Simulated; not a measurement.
N, charge +1, singlet (a state made from the parent by changing its charge); HF/def2-SV(P).

The input:
Input:
```yaml
crystal:
  periodic: [false, false, false]
  atoms:
    - {symbol: N, position_ang: [0.00000000, 0.00000000, 0.00000000]}
basis:
  gaussian:
    orbitals: def2-SV_P_.json
hamiltonian:
  xc: hf
total_charge: 1
```
The basis file holds def2-SV(P) in the JSON format of the Basis Set Exchange.

The log (banner, timings and long lists left out):

```
Functional definition: HF
70 factors; integrals over basis functions are off by at most 1.4e-4 eV
mean field evaluation 1: about -1461.0412 eV, gradient 5.3e0 eV
mean field evaluation 2: about -1461.0415 eV, gradient 5.3e0 eV
mean field evaluation 4: about -1461.1306 eV, gradient 1.9e-1 eV
mean field evaluation 8: about -1461.1306 eV, gradient 9.2e-6 eV
mean field evaluation 16: about -1461.1323 eV, gradient 1.9e-1 eV
mean field -1461.13063490 eV, -53.6955604428 hartree, gradient 9.2e-6 eV, S^2 0.000000; 1 other end points of the search recorded, 0 dependent functions left out
reference -1461.13063490 eV, -53.6955604428 hartree; 3, 3 occupied and 11, 11 virtual orbitals, 70 factors
Total energy: -1461.13063490 eV, -53.6955604428 hartree
```
